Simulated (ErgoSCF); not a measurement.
**[C3H3]− (SMILES C#C[CH2-]): a chain of runs**

Wanted: a single-point energy (OLYP/6-311G**), then the energy (OLYP/6-311G**), then a single-point energy (OLYP/6-311G**) of [C3H3]−. 

The results are computed with ErgoSCF 3.8.

**1. Starting point**

[C3H3]− has 6 atoms, charge -1, and is taken as a singlet. SMILES: `C#C[CH2-]`. Geometry: relaxed at GFN2-xTB.

Bond lengths: C1–C2 1.255 Å, C2–C3 1.343 Å, C1–H4 1.091 Å, C3–H5 1.092 Å, C3–H6 1.091 Å. Angles: C1–C2–C3 164.4°, C2–C1–H4 129.2°, C2–C3–H5 122.3°, C2–C3–H6 122.4°, H5–C3–H6 115.2°.

**2. A single-point energy at OLYP/6-311G(d,p) (run 1)**

job.ego

```
set_nthreads(1)
scf.output_mulliken_pop = 1
tmpdir = "."
scf.use_diagonalization = 1
basis = "6-311G**"
scf.max_number_of_iterations = 70
charge = -1
scf.convergence_threshold = 1e-06
XC.type = "GC2"
molecule_inline
C     -2.11679562    -1.85650474    -0.86623156
C     -0.47793063    -0.26155699    -0.23871020
C      1.54670304     0.90022773     0.75626840
H     -3.80507694    -1.60600264    -2.02270615
H      3.34447509     1.03819664    -0.24719507
H      1.50862506     1.78565891     2.61861239
EOF
run "OLYP"
```

The basis set 6-311G** is read from a file made from the Basis Set Exchange's data (not shown).

Started as:

```console
$ ergo < job.ego
```

Standard output:

```text
[...]
INDF Weighted mixed functional:
[...]
INSC Energy   1 =        -51.52413996281
[...]
INDE E_LUMO =          0.22813913741
[...]
INSC Energy  30 =       -116.00034041981  ( diff     -0.000000000068297 )
[...]
RESC CONVERGED after  30 iterations.
RESC FINAL ENERGY:       -116.00034041981
[...]
INSC SCF: dipole_moment_x [atomic units] =       0.44139006
INSC SCF: dipole_moment_y [atomic units] =       0.86257024
INSC SCF: dipole_moment_z [atomic units] =       0.05421910
[...]
```

Wall time 41 s (1 thread of Intel Xeon at 2.50GHz (Skylake/Cascade Lake), shared host); peak memory 0.27 GiB.

**3. A single-point energy at OLYP/6-311G(d,p) (run 2)**

job.ego: that of step 2 with these lines changed.

```diff
@@ -8,3 +8,3 @@
 scf.convergence_threshold = 1e-06
-XC.type = "GC2"
+XC.type = "LMG"
 molecule_inline
```

The basis set 6-311G** is read from a file made from the Basis Set Exchange's data (not shown).

Started as:

```console
$ ergo < job.ego
```

Standard output:

```text
[...]
INDF Weighted mixed functional:
[...]
INSC Energy   1 =        -51.52414019325
[...]
INDE E_LUMO =          0.22814135579
[...]
INSC Energy  30 =       -116.00029913194  ( diff     -0.000000000067445 )
[...]
RESC CONVERGED after  30 iterations.
RESC FINAL ENERGY:       -116.00029913194
[...]
INSC SCF: dipole_moment_x [atomic units] =       0.44135623
INSC SCF: dipole_moment_y [atomic units] =       0.86256435
INSC SCF: dipole_moment_z [atomic units] =       0.05420192
[...]
```

Run time: 40 s. Hardware: 1 thread of Intel Xeon at 2.50GHz (Skylake/Cascade Lake), shared host; peak memory 0.31 GiB.

**4. The energy at OLYP/6-311G(d,p) (run 3)**

job.ego: that of step 3 with these lines changed.

```diff
@@ -8,3 +8,3 @@
 scf.convergence_threshold = 1e-06
-XC.type = "LMG"
+XC.type = "Turbo"
 molecule_inline
```

The basis set 6-311G** is read from a file made from the Basis Set Exchange's data (not shown).

Started as:

```console
$ ergo < job.ego
```

Standard output:

```text
[...]
INDF Weighted mixed functional:
[...]
INSC Energy   1 =        -51.52413065528
[...]
INDE E_LUMO =          0.22813854579
[...]
INSC Energy  30 =       -116.00037613993  ( diff     -0.000000000068468 )
[...]
RESC CONVERGED after  30 iterations.
RESC FINAL ENERGY:       -116.00037613993
[...]
INSC SCF: dipole_moment_x [atomic units] =       0.44139473
INSC SCF: dipole_moment_y [atomic units] =       0.86255545
INSC SCF: dipole_moment_z [atomic units] =       0.05422586
[...]
```

Run time: 39 s. Hardware: 1 thread of Intel Xeon at 2.50GHz (Skylake/Cascade Lake), shared host; peak memory 0.31 GiB.

**5. Results**

```
                          quantity          value
run 1, OLYP/6-311G**: total energy  -116.00034 Eh
run 2, OLYP/6-311G**: total energy  -116.00030 Eh
run 3, OLYP/6-311G**: total energy  -116.00038 Eh
```

Mulliken charges (run 1, OLYP/6-311G**) run from -0.50 on C3 to +0.01 on H6; they depend strongly on the basis. Mulliken charges (run 3, OLYP/6-311G**) run from -0.50 on C3 to +0.01 on H6.
